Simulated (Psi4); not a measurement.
**BNH3S (SMILES N[B]S), step by step**

Aim: a structure relaxation (UHF/6-31G**), then the harmonic vibrations, then a single-point energy (UCCSD(T)/cc-pVDZ) of BNH3S. 

Program for the calculation: Psi4 1.11.

### 1 The molecule

The species is BNH3S (6 atoms), meant as a doublet with charge 0. As SMILES, `N[B]S`. All atoms were displaced at random from a relaxed shape. This is a higher conformer, about 7 kJ/mol above the lowest found by a separate search. The run starts from this shape.

Bond lengths: N1–B2 1.479 Å, B2–S3 1.761 Å, N1–H4 0.969 Å, N1–H5 0.976 Å, S3–H6 1.419 Å. Angles: N1–B2–S3 133.2°, B2–N1–H4 113.4°, B2–N1–H5 119.6°, B2–S3–H6 97.5°, H4–N1–H5 126.2°.

### 2 A structure relaxation at UHF/6-31G(d,p) (density fitting, Cartesian functions) (run 1)

Input file run.py:

```python
import psi4

psi4.set_memory(1600000000)
psi4.set_num_threads(1)
psi4.core.set_output_file('output.dat', False)

geom = psi4.geometry("""
0 2
N     -0.651056     0.177057    -0.815211
B     -0.556399    -0.446344     0.522369
S      0.716647    -0.503801     1.737982
H     -1.487033    -0.009785    -1.268701
H      0.138674     0.593079    -1.210674
H      1.699859     0.214629     1.009695
""")

psi4.set_options({
    'basis': '6-31G**',
    'reference': 'uhf',
    'geom_maxiter': 60,
})

result, w = psi4.optimize('hf', molecule=geom, return_wfn=True)
print('E =', round(result, 9))
geom.save_xyz_file('final.xyz', False)
```

Launch:

```bash
python run.py
```

output.dat:

```text
gradient() will perform analytic gradient computation.

   => Loading Basis Set <=

    Name: 6-31G**
    Role: ORBITAL
    Keyword: BASIS

         ---------------------------------------------------------
                                   SCF
                              UHF Reference
                        1 Threads,   1525 MiB Core
         ---------------------------------------------------------

  ==> Geometry <==

    Molecular point group: c1
    Full point group: C1

    Geometry (in Angstrom), charge = 0, multiplicity = 2:

       Center              X                  Y                   Z               Mass
    ------------   -----------------  -----------------  -----------------  -----------------
         N           -0.784781461474     0.472651116715    -1.622123808050    14.003074004430
         B           -0.690124461474    -0.150749883285    -0.284543808050    11.009305360000
         S            0.582921538526    -0.208206883285     0.931069191950    31.972071174400
         H           -1.620758461474     0.285809116715    -2.075613808050     1.007825032230
         H            0.004948538526     0.888673116715    -2.017586808050     1.007825032230
         H            1.566133538526     0.510223116715     0.202782191950     1.007825032230

  Running in c1 symmetry.

  Rotational constants: A =      2.38262  B =      0.16426  C =      0.15369 [cm^-1]
  Rotational constants: A =  71429.29881  B =   4924.29013  C =   4607.49036 [MHz]
  Nuclear repulsion =   80.462606768567596

  Charge       = 0
  Multiplicity = 2
  Electrons    = 31
  Nalpha       = 16
  Nbeta        = 15

  ==> Algorithm <==

  SCF Algorithm Type is DF.
  DIIS enabled.
  MOM disabled.
  Fractional occupation disabled.
  Guess Type is SAD.
  Energy threshold   = 1.00e-08
  Density threshold  = 1.00e-08
  Integral threshold = 1.00e-12

  ==> Primary Basis <==

  Basis Set: 6-31G**
    Blend: 6-31G**
    Number of shells: 29
    Number of basis functions: 64
    Number of Cartesian functions: 64
    Spherical Harmonics?: false
    Max angular momentum: 2

   => Loading Basis Set <=

    Name: (6-31G** AUX)
    Role: JKFIT
    Keyword: DF_BASIS_SCF

  ==> Integral Setup <==

  DFHelper Memory: AOs need 0.013 GiB; user supplied 1.118 GiB.
  SCF_SUBTYPE=INCORE selected. In-core MEM_DF algorithm will be used.
  Using in-core AOs.

  ==> MemDFJK: Density-Fitted J/K Matrices <==

    J tasked:                   Yes
    K tasked:                   Yes
    wK tasked:                   No
    Memory [MiB]:              1144
    Algorithm:                 Core
    Schwarz Cutoff:           1E-12
    Mask sparsity (%):       1.4648
    Fitting Condition:        1E-10

   => Auxiliary Basis Set <=

  Basis Set: (6-31G** AUX)
    Blend: CC-PVDZ-JKFIT
    Number of shells: 111
    Number of basis functions: 367
    Number of Cartesian functions: 367
    Spherical Harmonics?: false
    Max angular momentum: 3

  Minimum eigenvalue in the overlap matrix is 8.3423701439E-03.
  Reciprocal condition number of the overlap matrix is 1.3523823799E-03.
    Using symmetric orthogonalization.

  ==> Pre-Iterations <==

  SCF Guess: Superposition of Atomic Densities via on-the-fly atomic UHF (no occupation information).

   -------------------------
    Irrep   Nso     Nmo
   -------------------------
     A         64      64
   -------------------------
    Total      64      64
   -------------------------

  ==> Iterations <==

                           Total Energy        Delta E     RMS |[F,P]|

   @DF-UHF iter SAD:  -477.67929360374461   -4.77679e+02   0.00000e+00
   @DF-UHF iter   1:  -478.30368352779175   -6.24390e-01   6.08185e-03 DIIS/ADIIS
   @DF-UHF iter   2:  -478.37599778791201   -7.23143e-02   3.00543e-03 DIIS/ADIIS
   @DF-UHF iter   3:  -478.39243994326716   -1.64422e-02   6.15336e-04 DIIS/ADIIS
   @DF-UHF iter   4:  -478.39419989301280   -1.75995e-03   1.85546e-04 DIIS/ADIIS
   @DF-UHF iter   5:  -478.39437622313079   -1.76330e-04   6.07820e-05 DIIS
   @DF-UHF iter   6:  -478.39440804076941   -3.18176e-05   2.81754e-05 DIIS
   @DF-UHF iter   7:  -478.39441665990012   -8.61913e-06   1.32107e-05 DIIS
   @DF-UHF iter   8:  -478.39441882145172   -2.16155e-06   5.64193e-06 DIIS
   @DF-UHF iter   9:  -478.39441921833583   -3.96884e-07   2.04078e-06 DIIS
   @DF-UHF iter  10:  -478.39441925896051   -4.06247e-08   8.17796e-07 DIIS
   @DF-UHF iter  11:  -478.39441926498199   -6.02148e-09   2.84331e-07 DIIS
   @DF-UHF iter  12:  -478.39441926578536   -8.03368e-10   1.02703e-07 DIIS
   @DF-UHF iter  13:  -478.39441926589308   -1.07718e-10   4.17083e-08 DIIS
   @DF-UHF iter  14:  -478.39441926591223   -1.91562e-11   1.81704e-08 DIIS
   @DF-UHF iter  15:  -478.39441926591678   -4.54747e-12   7.66476e-09 DIIS
  Energy and wave function converged.

  ==> Post-Iterations <==

   @Spin Contamination Metric:   7.554978139E-03
   @S^2 Expected:                7.500000000E-01
   @S^2 Observed:                7.575549781E-01
   @S   Expected:                5.000000000E-01
   @S   Observed:                5.000000000E-01

    Orbital Energies [Eh]
    ---------------------

    Alpha Occupied:

       1A    -91.947048     2A    -15.560533     3A     -8.959712
       4A     -7.646925     5A     -6.641597     6A     -6.640707
       7A     -6.639201     8A     -1.160682     9A     -0.980490
      10A     -0.716063    11A     -0.672494    12A     -0.584879
      13A     -0.472999    14A     -0.449105    15A     -0.374374
      16A     -0.335274

    Alpha Virtual:

[... 35 lines left out ...]
    One-Electron Energy =                -818.5733964651715269
[... 26 lines left out ...]
 Dipole Y            :         -1.3753074            1.7162561            0.3409487
[... 115 lines left out ...]
	   Step    Total Energy     Delta E     Max Force     RMS Force      Max Disp      RMS Disp   ~
[... 109 lines left out ...]
   @DF-UHF iter   1:  -478.40827923180228    4.42575e-02   4.99527e-04 DIIS/ADIIS
[... 3 lines left out ...]
   @DF-UHF iter   5:  -478.40905666713400   -4.78467e-06   1.23437e-05 DIIS
[... 3 lines left out ...]
   @DF-UHF iter   9:  -478.40905866147295   -8.65487e-09   2.84841e-07 DIIS
[... 3 lines left out ...]
   @DF-UHF iter  13:  -478.40905866247897   -2.84217e-12   6.97622e-09 DIIS
[... 6 lines left out ...]
   @S^2 Observed:                7.564238947E-01
[... 10 lines left out ...]
  @DF-UHF Final Energy:  -478.40905866247897
[... 6 lines left out ...]
    Total Energy =                       -478.4090586624789694
[... 112 lines left out ...]
	                                 ==> Convergence Check <==
[... 82 lines left out ...]
                           Total Energy        Delta E     RMS |[F,P]|
[... 4 lines left out ...]
   @DF-UHF iter   3:  -478.41029534809218   -1.79423e-05   2.66202e-05 DIIS
[... 3 lines left out ...]
   @DF-UHF iter   7:  -478.41030037826340   -9.65853e-08   9.61940e-07 DIIS
[... 3 lines left out ...]
   @DF-UHF iter  11:  -478.41030039482490   -1.67688e-11   1.65216e-08 DIIS
[... 6 lines left out ...]
   @S^2 Expected:                7.500000000E-01
[... 4 lines left out ...]
    Final Occupation by Irrep:
[... 12 lines left out ...]
    Two-Electron Energy =                 260.8460452057620955
[... 26 lines left out ...]
 Dipole Z            :          2.1646614           -3.3188994           -1.1542379
[... 95 lines left out ...]
	  Convergence Criteria     1.00e-06 *    3.00e-04 *             o    1.20e-03 *             o
[... 77 lines left out ...]
   @DF-UHF iter   2:  -478.41035400253782   -1.54177e-05   2.54816e-05 DIIS
[... 3 lines left out ...]
   @DF-UHF iter   6:  -478.41035701073491   -9.72267e-09   3.98413e-07 DIIS
[... 3 lines left out ...]
   @DF-UHF iter  10:  -478.41035701334772   -1.00613e-11   1.12242e-08 DIIS
[... 6 lines left out ...]
   @S^2 Expected:                7.500000000E-01
[... 4 lines left out ...]
    Final Occupation by Irrep:
[... 12 lines left out ...]
    Two-Electron Energy =                 260.7239472319300262
[... 26 lines left out ...]
 Dipole Z            :          2.1932119           -3.3505419           -1.1573300
[... 95 lines left out ...]
	  Convergence Criteria     1.00e-06 *    3.00e-04 *             o    1.20e-03 *             o
[... 77 lines left out ...]
   @DF-UHF iter   2:  -478.41036587972781   -3.69534e-06   1.08361e-05 DIIS
[... 3 lines left out ...]
   @DF-UHF iter   6:  -478.41036667413289   -2.69557e-09   2.25862e-07 DIIS
[... 3 lines left out ...]
   @DF-UHF iter  10:  -478.41036667495160   -2.55795e-12   5.65562e-09 DIIS
[... 6 lines left out ...]
   @S^2 Observed:                7.562896752E-01
[... 10 lines left out ...]
  @DF-UHF Final Energy:  -478.41036667495160
[... 6 lines left out ...]
    Total Energy =                       -478.4103666749516037
[... 112 lines left out ...]
	                                 ==> Convergence Check <==
[... 93 lines left out ...]
                           Total Energy        Delta E     RMS |[F,P]|
[... 4 lines left out ...]
   @DF-UHF iter   3:  -478.41036808412912   -2.84968e-07   1.67436e-06 DIIS
[... 3 lines left out ...]
   @DF-UHF iter   7:  -478.41036811310084   -1.05672e-10   4.86862e-08 DIIS
[... 6 lines left out ...]
   @Spin Contamination Metric:   6.279654009E-03
[... 3 lines left out ...]
   @S   Observed:                5.000000000E-01
[... 13 lines left out ...]
    One-Electron Energy =                -820.6694986992537224
[... 26 lines left out ...]
 Dipole Y            :         -1.2515190            1.7574546            0.5059356
[... 94 lines left out ...]
	   Step    Total Energy     Delta E     Max Force     RMS Force      Max Disp      RMS Disp
[... 78 lines left out ...]
   @DF-UHF iter   1:  -478.41036816152888   -1.15890e-04   4.62189e-06 DIIS
[... 3 lines left out ...]
   @DF-UHF iter   5:  -478.41036831368547   -3.01156e-10   6.16580e-08 DIIS
[... 6 lines left out ...]
   @Spin Contamination Metric:   6.280156759E-03
[... 3 lines left out ...]
   @S   Observed:                5.000000000E-01
[... 38 lines left out ...]
    Final Occupation by Irrep:
              A
    DOCC [    15 ]
    SOCC [     1 ]
    NA   [    16 ]
    NB   [    15 ]

  @DF-UHF Final Energy:  -478.41036831373026

   => Energetics <=

    Nuclear Repulsion Energy =             81.4624288461827746
    One-Electron Energy =                -820.6556077562295286
    Two-Electron Energy =                 260.7828105963164944
    Total Energy =                       -478.4103683137302596

  UHF NO Occupations:
  HONO-2 :   14  A 1.9990185
  HONO-1 :   15  A 1.9983309
  HONO-0 :   16  A 1.0000000
  LUNO+0 :   17  A 0.0016691
  LUNO+1 :   18  A 0.0009815
  LUNO+2 :   19  A 0.0002281
  LUNO+3 :   20  A 0.0001279

Computation Completed

Properties will be evaluated at   0.000000,   0.000000,   0.000000 [a0]

Properties computed using the SCF density matrix

 Multipole Moments:

 ------------------------------------------------------------------------------------
     Multipole            Electronic (a.u.)      Nuclear  (a.u.)        Total (a.u.)
 ------------------------------------------------------------------------------------

 L = 1.  Multiply by 2.5417464519 to convert [e a0] to [Debye]
 Dipole X            :         -0.6834550            0.6438758           -0.0395792
 Dipole Y            :         -1.2534252            1.7601243            0.5066991
 Dipole Z            :          2.1921293           -3.3482694           -1.1561401
 Magnitude           :                                                    1.2629214

 ------------------------------------------------------------------------------------

	total time  =          1 seconds =       0.02 minutes

         ------------------------------------------------------------
                                   SCF GRAD
         ------------------------------------------------------------

  ==> Geometry <==

    Molecular point group: c1
    Full point group: C1

    Geometry (in Angstrom), charge = 0, multiplicity = 2:

       Center              X                  Y                   Z               Mass
    ------------   -----------------  -----------------  -----------------  -----------------
         N           -0.796361914059     0.393744182889    -1.553096015914    14.003074004430
         B           -0.760346550048    -0.163859117879    -0.287124280423    11.009305360000
         S            0.613961966896    -0.170146514781     0.901834286335    31.972071174400
         H           -1.606825083720     0.339749328379    -2.126065665610     1.007825032230
         H           -0.034793666990     0.878104545036    -1.975017936700     1.007825032230
         H            1.535217803373     0.498994347514     0.207200697614     1.007825032230

  Nuclear repulsion =   81.462428846182775

   => Auxiliary Basis Set <=

  Basis Set: (6-31G** AUX)
    Blend: CC-PVDZ-JKFIT
    Number of shells: 111
    Number of basis functions: 367
    Number of Cartesian functions: 367
    Spherical Harmonics?: false
    Max angular momentum: 3

  -Total Gradient:
     Atom            X                  Y                   Z
    ------   -----------------  -----------------  -----------------
       1        0.000014823737     0.000010512482    -0.000013010726
       2        0.000007976355    -0.000011539590     0.000024805641
       3       -0.000011947450     0.000001366931    -0.000007823410
       4       -0.000002561535     0.000001819126     0.000000597467
       5       -0.000006406765    -0.000002519637    -0.000001853728
       6       -0.000001884346     0.000000360687    -0.000002715254

	total time  =          0 seconds =       0.00 minutes

    			-----------------------------------------

    			 OPTKING 3.0: for geometry optimizations

    			        with contributions from

    			-----------------------------------------

	                            ===> Fragment 1 <==

	 Z (Atomic Numbers)          Masses                          Geom
	       7.000000            14.003074         -1.50490591  0.74406867 -2.93492612
	       5.000000            11.009305         -1.43684674 -0.30964886 -0.54258625
	      16.000000            31.972071          1.16021997 -0.32153031  1.70421981
	       1.000000             1.007825         -3.03645934  0.64203318 -4.01768183
	       1.000000             1.007825         -0.06575050  1.65937710 -3.73224299
	       1.000000             1.007825          2.90114119  0.94296265  0.39155257

	 - Coordinate -           - BOHR/RAD -       - ANG/DEG -
	 R(1,2)           =         2.615003           1.383800
	 R(1,4)           =         1.878411           0.994012
	 R(1,5)           =         1.882730           0.996298
[... 9 lines of this table left out ...]
	 D(3,2,1,5)       =         0.000060           0.003435

	        --- Internal Coordinate Step in ANG or DEG, aJ/ANG or AJ/DEG ---
	-------------------------------------------------------------------------------
	           Coordinate      Previous         Force          Change          New
	           ----------      --------        ------          ------        ------
	               R(1,2)       1.38380       -0.00014       -0.00002       1.38378
	               R(1,4)       0.99401       -0.00001       -0.00000       0.99401
	               R(1,5)       0.99630        0.00004        0.00000       0.99630
[... 9 lines of this table left out ...]
	           D(3,2,1,5)       0.00344       -0.00000       -0.00252       0.00091
	-------------------------------------------------------------------------------

	                                 ==> Convergence Check <==

	Measures of convergence in internal coordinates in au.

	Criteria marked as inactive (o), active & met (*), and active & unmet ( ).

	----------------------------------------------------------------------------------------------
	   Step    Total Energy     Delta E     Max Force     RMS Force      Max Disp      RMS Disp
	----------------------------------------------------------------------------------------------
	  Convergence Criteria     1.00e-06 *    3.00e-04 *             o    1.20e-03 *             o
	----------------------------------------------------------------------------------------------
	     7    -478.41036831   -2.01e-07 *    1.74e-05 *    8.00e-06 o    1.93e-04 *    6.35e-05 o  ~
	----------------------------------------------------------------------------------------------

Next Geometry in Ang
	Fragment 1 (Ang)

	    N  -0.7964076686   0.3937759123  -1.5530944332
	    B  -0.7603652105  -0.1638033309  -0.2871393217
	    S   0.6139776628  -0.1701536933   0.9018321613
	    H  -1.6068248536   0.3396745447  -2.1261151017
	    H  -0.0348233212   0.8781326603  -1.9750031074
	    H   1.5352959467   0.4989606781   0.2072508880

    Final optimized geometry and variables:
    Molecular point group: c1
    Full point group: C1

    Geometry (in Angstrom), charge = 0, multiplicity = 2:

    N           -0.796361914059     0.393744182889    -1.553096015914
    B           -0.760346550048    -0.163859117879    -0.287124280423
    S            0.613961966896    -0.170146514781     0.901834286335
    H           -1.606825083720     0.339749328379    -2.126065665610
    H           -0.034793666990     0.878104545036    -1.975017936700
    H            1.535217803373     0.498994347514     0.207200697614

[set-up sections that repeat, and orbital energies of the middle runs, are left out above]
```

On the terminal:

```text
Some dependencies such as QCElemental have not yet finished migration to pydantic v2. If issues are encountered please downgrade pydantic or upgrade QCElemental as appropriate
	Unable to completely converge to displaced geometry.
	RMS(dx):  2.726e-06 	Max(dx):  5.848e-06 	RMS(dq):  2.200e-06
	Previous geometry is closer to target in internal coordinates, so using that one.

	Best geometry has RMS(Delta(q)) = 2.20e-06

	Unable to completely converge to displaced geometry.
	RMS(dx):  2.948e-06 	Max(dx):  7.471e-06 	RMS(dq):  3.377e-06
Optimizer: Optimization complete!
E = -478.410368314
```

Wall time 9.6 s (1 thread of AMD EPYC 7R43 (Zen 3), shared host); peak memory 0.23 GiB.

Step by step:

```csv
step,energy from the first frame kept (eV),largest force (eV/Å)
0,0.0000,5.7485
1,-0.3984,1.1509
2,-0.4321,0.1982
3,-0.4337,0.0640
4,-0.4340,0.0313
5,-0.4340,0.0050
6,-0.4340,0.0015
```

After the run. Bond lengths: N1–B2 1.384 Å, B2–S3 1.817 Å, N1–H4 0.994 Å, N1–H5 0.996 Å, S3–H6 1.334 Å. Angles: N1–B2–S3 128.3°, B2–N1–H4 121.8°, B2–N1–H5 124.3°, B2–S3–H6 100.4°, H4–N1–H5 113.9°.

(Continued in part 2 of 2.)
